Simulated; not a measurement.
Born–Oppenheimer molecular dynamics of FH5Si2 (8 atoms, charge 0, multiplicity 1). It starts from a relaxed structure.

Level of theory: RKS BLYP-D4/def2-SVP.

```json
{"ensemble": "NVE (velocity Verlet)", "time step": "1 fs", "steps asked": "150", "starting velocities drawn for": "200 K", "seed": "739274"}
```

Frames 1 fs apart, positions in Å, forces in eV/Å.

Velocities at 120 fs (Å/ps):

```
Si -0.32 -0.24 -1.24
F 1.50 1.64 2.08
H -14.95 -18.36 17.25
H -2.16 -9.26 2.26
Si 0.00 0.11 -0.57
H 8.27 -1.83 -2.23
H -4.25 9.25 -4.41
H -6.49 -7.20 -1.61
```

```xyz
8
Properties=species:S:1:pos:R:3:forces:R:3 time_fs=120 energy_less_start_eV=0.079 T=100
Si 0.004 0.061 0.030 -0.66 0.10 -0.01
F 0.621 -0.207 1.523 0.03 -0.06 0.30
H 1.096 0.308 -0.891 0.86 0.12 -0.57
H -0.786 1.344 0.035 -0.15 -0.19 0.14
Si -1.091 -1.878 -0.768 -0.20 -0.21 0.38
H -2.349 -2.210 0.037 0.43 0.00 -0.25
H -1.456 -1.706 -2.205 -0.10 0.15 -0.14
H -0.077 -3.003 -0.744 -0.21 0.09 0.15
8
Properties=species:S:1:pos:R:3:forces:R:3 time_fs=121 energy_less_start_eV=0.094 T=83
Si 0.004 0.061 0.028 -0.88 -0.11 0.38
F 0.622 -0.205 1.526 -0.02 -0.05 0.22
H 1.086 0.291 -0.876 1.19 0.21 -0.86
H -0.789 1.333 0.038 -0.19 -0.08 0.13
Si -1.091 -1.878 -0.769 -0.14 -0.18 0.23
H -2.338 -2.212 0.034 0.30 -0.02 -0.18
H -1.461 -1.696 -2.210 -0.07 0.12 -0.04
H -0.085 -3.010 -0.745 -0.19 0.11 0.13
8
Properties=species:S:1:pos:R:3:forces:R:3 time_fs=122 energy_less_start_eV=0.094 T=83
Si 0.003 0.060 0.027 -0.87 -0.27 0.58
F 0.624 -0.204 1.528 -0.06 -0.03 0.13
H 1.086 0.275 -0.870 1.28 0.26 -0.95
H -0.794 1.323 0.042 -0.23 0.02 0.10
Si -1.091 -1.878 -0.769 -0.05 -0.12 0.03
H -2.325 -2.214 0.029 0.12 -0.05 -0.08
H -1.466 -1.685 -2.215 -0.03 0.09 0.08
H -0.094 -3.015 -0.744 -0.16 0.10 0.11
8
Properties=species:S:1:pos:R:3:forces:R:3 time_fs=123 energy_less_start_eV=0.076 T=105
Si 0.002 0.060 0.026 -0.60 -0.37 0.57
F 0.625 -0.202 1.530 -0.11 -0.01 0.04
H 1.099 0.262 -0.873 1.09 0.26 -0.82
H -0.801 1.312 0.047 -0.25 0.11 0.08
Si -1.091 -1.878 -0.769 0.06 -0.03 -0.17
H -2.311 -2.217 0.023 -0.08 -0.09 0.04
H -1.472 -1.673 -2.220 0.00 0.06 0.18
H -0.105 -3.020 -0.743 -0.10 0.08 0.09
8
Properties=species:S:1:pos:R:3:forces:R:3 time_fs=124 energy_less_start_eV=0.051 T=135
Si 0.001 0.059 0.026 -0.15 -0.41 0.38
F 0.627 -0.201 1.532 -0.15 0.00 -0.05
H 1.122 0.251 -0.884 0.68 0.22 -0.51
H -0.810 1.302 0.053 -0.24 0.17 0.05
Si -1.091 -1.878 -0.770 0.16 0.06 -0.35
H -2.297 -2.220 0.017 -0.29 -0.12 0.16
H -1.478 -1.660 -2.223 0.03 0.03 0.26
H -0.117 -3.024 -0.740 -0.04 0.04 0.06
8
Properties=species:S:1:pos:R:3:forces:R:3 time_fs=125 energy_less_start_eV=0.038 T=151
Si -0.001 0.059 0.025 0.35 -0.39 0.14
F 0.628 -0.199 1.535 -0.19 0.02 -0.14
H 1.152 0.242 -0.899 0.19 0.18 -0.14
H -0.822 1.294 0.059 -0.21 0.19 0.02
Si -1.091 -1.878 -0.771 0.22 0.15 -0.47
H -2.286 -2.225 0.013 -0.45 -0.14 0.26
H -1.483 -1.647 -2.224 0.05 0.00 0.30
H -0.129 -3.028 -0.738 0.04 -0.01 0.03
8
Properties=species:S:1:pos:R:3:forces:R:3 time_fs=126 energy_less_start_eV=0.044 T=145
Si -0.002 0.058 0.025 0.78 -0.35 -0.07
F 0.629 -0.198 1.537 -0.23 0.03 -0.23
H 1.184 0.235 -0.916 -0.26 0.15 0.19
H -0.836 1.288 0.066 -0.15 0.16 -0.01
Si -1.091 -1.878 -0.771 0.22 0.21 -0.49
H -2.280 -2.231 0.011 -0.53 -0.14 0.30
H -1.488 -1.635 -2.221 0.07 -0.02 0.30
H -0.141 -3.031 -0.734 0.11 -0.05 0.00
8
Properties=species:S:1:pos:R:3:forces:R:3 time_fs=127 energy_less_start_eV=0.062 T=122
Si -0.003 0.057 0.024 1.09 -0.28 -0.20
F 0.630 -0.196 1.539 -0.26 0.05 -0.31
H 1.213 0.230 -0.931 -0.62 0.13 0.45
H -0.851 1.283 0.072 -0.07 0.11 -0.04
Si -1.091 -1.878 -0.772 0.15 0.21 -0.42
H -2.278 -2.238 0.013 -0.51 -0.10 0.28
H -1.492 -1.622 -2.216 0.06 -0.03 0.26
H -0.152 -3.035 -0.731 0.16 -0.08 -0.02
8
Properties=species:S:1:pos:R:3:forces:R:3 time_fs=128 energy_less_start_eV=0.084 T=95
Si -0.003 0.056 0.023 1.27 -0.21 -0.25
F 0.631 -0.194 1.541 -0.29 0.06 -0.38
H 1.236 0.226 -0.942 -0.86 0.12 0.61
H -0.867 1.279 0.078 0.02 0.03 -0.06
Si -1.091 -1.878 -0.773 0.02 0.17 -0.26
H -2.281 -2.246 0.017 -0.41 -0.04 0.21
H -1.496 -1.610 -2.208 0.05 -0.04 0.18
H -0.161 -3.040 -0.728 0.20 -0.10 -0.05
8
Properties=species:S:1:pos:R:3:forces:R:3 time_fs=129 energy_less_start_eV=0.101 T=74
Si -0.003 0.055 0.023 1.33 -0.13 -0.23
F 0.632 -0.193 1.543 -0.31 0.07 -0.44
H 1.251 0.223 -0.947 -1.00 0.13 0.69
H -0.882 1.276 0.084 0.11 -0.05 -0.09
Si -1.090 -1.877 -0.774 -0.13 0.08 -0.02
H -2.289 -2.255 0.023 -0.24 0.03 0.09
H -1.499 -1.598 -2.199 0.03 -0.04 0.07
H -0.168 -3.046 -0.726 0.21 -0.08 -0.08
8
Properties=species:S:1:pos:R:3:forces:R:3 time_fs=130 energy_less_start_eV=0.108 T=64
Si -0.003 0.054 0.022 1.29 -0.07 -0.15
F 0.633 -0.191 1.544 -0.33 0.07 -0.49
H 1.256 0.221 -0.946 -1.03 0.14 0.70
H -0.897 1.272 0.088 0.19 -0.12 -0.11
Si -1.090 -1.877 -0.776 -0.28 -0.04 0.24
H -2.298 -2.263 0.030 -0.05 0.11 -0.03
H -1.502 -1.586 -2.188 0.00 -0.04 -0.06
H -0.173 -3.053 -0.724 0.19 -0.05 -0.10
8
Properties=species:S:1:pos:R:3:forces:R:3 time_fs=131 energy_less_start_eV=0.105 T=68
Si -0.002 0.053 0.021 1.17 -0.04 -0.01
F 0.633 -0.189 1.546 -0.34 0.08 -0.52
H 1.252 0.220 -0.937 -0.96 0.16 0.63
H -0.909 1.267 0.092 0.25 -0.17 -0.13
Si -1.090 -1.877 -0.777 -0.39 -0.17 0.48
H -2.308 -2.270 0.036 0.13 0.18 -0.15
H -1.505 -1.575 -2.179 -0.03 -0.04 -0.18
H -0.177 -3.060 -0.723 0.15 0.00 -0.12
```

Of the whole run (150 fs, mean temperature of the second half 104 K): The conserved energy stayed within 0.49 meV per atom of its start (net change 0.1 meV per atom), so the integration is sound. Over the second half the temperature averaged 0.52 of the 200 K drawn at the start: a run that starts near a minimum puts about half its kinetic energy into the potential. A run of 0.15 ps of so small a system gives no equilibrium averages.

The run took 4.8 min on 1 thread of Arm Neoverse V1, on a shared host, peak memory 0.12 GiB.
